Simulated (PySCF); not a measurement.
Geometries of 5 isomers of C5H8, from PySCF, PBE0-D3(BJ)/def2-SVP geometry optimisation, gas phase. One conformer each, no zero-point energy, no frequencies.

**Question.** Which isomer lies lowest at this level?
A.
```xyz
13
angstrom
C      3.015    0.006   -0.374
C      1.830   -0.236   -0.429
C      0.398   -0.504   -0.476
C     -0.429    0.426    0.415
C     -1.917    0.125    0.346
H      4.067    0.218   -0.328
H      0.052   -0.421   -1.521
H      0.220   -1.554   -0.183
H     -0.070    0.337    1.453
H     -0.237    1.469    0.116
H     -2.133   -0.906    0.668
H     -2.493    0.803    0.993
H     -2.302    0.237   -0.680
```
B.
```xyz
13
angstrom
C      1.857   -0.889   -0.406
C      0.843   -0.043   -0.315
C      0.368    1.306   -0.006
C     -0.599    0.193   -0.413
C     -1.557   -0.402    0.587
H      1.698   -1.932   -0.697
H      2.882   -0.574   -0.193
H      0.562    2.114   -0.720
H      0.359    1.626    1.043
H     -0.995    0.282   -1.434
H     -2.483    0.191    0.656
H     -1.102   -0.441    1.588
H     -1.834   -1.430    0.308
```
C.
```xyz
13
angstrom
C      2.147    0.224    0.116
C      0.932   -0.641    0.026
C     -0.314   -0.191   -0.004
C     -1.746   -0.472   -0.076
C     -1.218    0.960    0.011
H      2.816    0.065   -0.747
H      2.739   -0.010    1.016
H      1.878    1.289    0.150
H      1.091   -1.726   -0.017
H     -2.174   -0.802   -1.029
H     -2.250   -0.886    0.805
H     -1.367    1.506    0.950
H     -1.292    1.589   -0.884
```
D.
```xyz
13
angstrom
C      2.256   -0.760   -0.744
C      1.030   -0.559   -0.239
C      0.261    0.657   -0.438
C     -0.970    0.920    0.039
C     -1.828    0.033    0.877
H      2.753    0.005   -1.350
H      2.802   -1.691   -0.570
H      0.575   -1.354    0.362
H      0.748    1.431   -1.043
H     -1.404    1.896   -0.210
H     -2.071    0.519    1.837
H     -1.361   -0.936    1.099
H     -2.792   -0.163    0.378
```
E.
```xyz
13
angstrom
C      1.850    0.745   -0.151
C      0.612    0.258   -0.148
C     -0.758    0.871    0.051
C     -1.298   -0.550    0.339
C      0.032   -1.140   -0.189
H      2.718    0.087   -0.253
H      2.038    1.817   -0.047
H     -0.855    1.628    0.846
H     -1.165    1.299   -0.881
H     -1.438   -0.734    1.414
H     -2.216   -0.848   -0.188
H     -0.054   -1.527   -1.218
H      0.533   -1.906    0.424
```

**Answer.** D. That is `C(=C/C=C)/C`, 4.1 kcal/mol below the next.

```json
{"SMILES": "C=C/C=C\\C", "atoms numbered as above": "[CH2:1]=[CH:2]/[CH:3]=[CH:4]\\[CH3:5]", "E (Eh)": "-194.93024", "relative (kcal/mol)": "0.0", "relative (kJ/mol)": "0.0", "dipole (D)": "0.60"}
{"SMILES": "C=C1CCC1", "atoms numbered as above": "[CH2:1]=[C:2]1[CH2:3][CH2:4][CH2:5]1", "E (Eh)": "-194.92369", "relative (kcal/mol)": "4.1", "relative (kJ/mol)": "17.2", "dipole (D)": "0.53"}
{"SMILES": "CC=C1CC1", "atoms numbered as above": "[CH3:1][CH:2]=[C:3]1[CH2:4][CH2:5]1", "E (Eh)": "-194.91001", "relative (kcal/mol)": "12.7", "relative (kJ/mol)": "53.1", "dipole (D)": "0.13"}
{"SMILES": "C=C1C[C@@H]1C", "atoms numbered as above": "[CH2:1]=[C:2]1[CH2:3][C@@H:4]1[CH3:5]", "E (Eh)": "-194.90836", "relative (kcal/mol)": "13.7", "relative (kJ/mol)": "57.4", "dipole (D)": "0.47"}
{"SMILES": "C#CCCC", "atoms numbered as above": "[CH:1]#[C:2][CH2:3][CH2:4][CH3:5]", "E (Eh)": "-194.90123", "relative (kcal/mol)": "18.2", "relative (kJ/mol)": "76.2", "dipole (D)": "0.83"}
```

As drawn, the lowest has a C=C bond outside aromatic rings, which the highest lacks; the highest has a C≡C bond, which the lowest lacks.

Timing: 5 timed runs behind this (PBE0-D3(BJ)/def2-SVP geometry optimisation; inputs of 13 atoms) took 20 to 42 s of wall time each (median 24 s), on one thread of Arm Neoverse V2 or Intel Xeon Platinum 8488C (where recorded). Some hosts were shared with other jobs.
